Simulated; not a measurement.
Results of r²SCAN+rVV10 (PAW) for rock-salt LiBr.

Settings: plane-wave cutoff 560 eV, 10×10×10 k mesh, Fermi–Dirac smearing 0.01 eV, scalar-relativistic PAW data made under PBE.

On both sides of the equilibrium volume: at 19.714 Å³/atom the pressure is 0.63 GPa and the direct gap at Γ 6.025 eV; at 20.519 Å³/atom they are -0.57 GPa and 5.819 eV. The fitted bulk modulus is 29.8 GPa.

Question: Work out the volume deformation potential of this gap and its pressure coefficient, in two ways.

Answer: a_V = dE_g/d ln V = (5.819 − 6.025)/ln(20.519/19.714) = -5.15 eV. Since dP = −B d ln V, dE_g/dP = −a_V/B = 173 meV/GPa. Straight from the pressures: (6.025 − 5.819)/(0.63 − (-0.57)) = 172 meV/GPa. At this level and over this range the gap at Γ widens under pressure.

Spin–orbit coupling is not included.

The program is a code for electronic structure.
